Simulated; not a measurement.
Input (PBE0/def2-QZVPP):
A basis named .json is the Basis Set Exchange file of that set.

Input:
```yaml
crystal:
  periodic: [false, false, false]
  atoms:
    - {symbol: O, position_ang: [0.00000000, 0.00000000, 0.00000000]}
basis:
  gaussian:
    orbitals: def2-QZVPP.json
hamiltonian:
  xc: {name: PBE0}
magnetization: {spin_polarized: true, initial_magnetization: 2}
scf: {lower_state_search: full}
```

End of the output:

```
integrals: 0.00 GiB planned
178 factors; their error is unknown
mean field: 0.10 GiB planned
mean field evaluation 1: about -2041.2969 eV, gradient 8.2e0 eV
mean field evaluation 2: about -2041.4145 eV, gradient 3.9e0 eV
mean field evaluation 4: about -2041.4617 eV, gradient 6.1e-2 eV
mean field evaluation 8: about -2041.4628 eV, gradient 2.6e-3 eV
mean field evaluation 16: about -2040.9798 eV, gradient 1.1e1 eV
mean field evaluation 32: about -2041.4617 eV, gradient 9.5e-2 eV
mean field -2041.46280654 eV, -75.0223743870 hartree, gradient 1.4e-5 eV, S^2 2.003762; 2 other end points of the search recorded, 0 dependent functions left out
reference -2041.46281983 eV, -75.0223748755 hartree; 5, 3 occupied and 52, 54 virtual orbitals, 178 factors
Total energy: -2041.46281983 eV, -75.0223748755 hartree
```
